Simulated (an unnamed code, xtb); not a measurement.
PBE-D3(BJ) against CCSD(T) for BH3, multiplicity 1. Each level is taken at its own relaxed geometries (xtb for GFN1-xTB, GFN2-xTB; the unnamed code for the rest; where no basis is named, def2-TZVP; correlated levels with the program's default frozen cores; DFT functionals carry a dispersion term only where D3 is named; B3LYP without a tag has the VWN-RPA local term).

The structure compared is the lowest at CCSD(T) among those that both levels reach and that pass the checks made (modes over 15 cm⁻¹, clear bonding, no singlet with degenerate open orbitals and, where defined, T1 under 0.022 for singlets or 0.03 for open shells and <S²> within 0.1 of the pure value). Its geometry at CCSD(T):

```xyz
4

B      0.0000     0.0000     0.0000
H     -1.1542    -0.0793    -0.2908
H      0.4167    -0.5851     0.9524
H      0.7376     0.6644    -0.6616
```
Charge 0, spin multiplicity 1.

| quantity | GFN1-xTB | GFN2-xTB | B3LYP/6-31G* | HF | PBE-D3(BJ) | MP2/6-31G* | MP2 | CCSD(T) | PBE-D3(BJ) − CCSD(T) |
|---|---|---|---|---|---|---|---|---|---|
| mean B–H bond (Å) | 1.180 | 1.164 | 1.194 | 1.188 | 1.200 | 1.192 | 1.189 | 1.193 | +0.007 |
| highest mode (cm⁻¹) | 2625 | 2732 | 2729 | 2758 | 2641 | 2795 | 2754 | 2710 | -68 |
| harmonic zero-point energy (kcal/mol) | 15.92 | 16.21 | 16.64 | 17.10 | 16.04 | 17.07 | 16.81 | 16.55 | -0.51 |

The ab initio and DFT runs are restricted. Only some starts were tried; other isomers or loose complexes may lie lower. Modes are matched by rank, not by symmetry. 

CCSD(T) is a level with limits of its own, so these are differences from it and not errors. Differences are taken before rounding.
Bonds are judged by distance (1.2 times the sum of covalent radii, 1.32 for bridging hydrogen, 1.5 where pieces are held stiffly; atoms across a flat four-ring of two O, N, S or halogen bridges, and doubly bridged s-block atoms, are not joined).
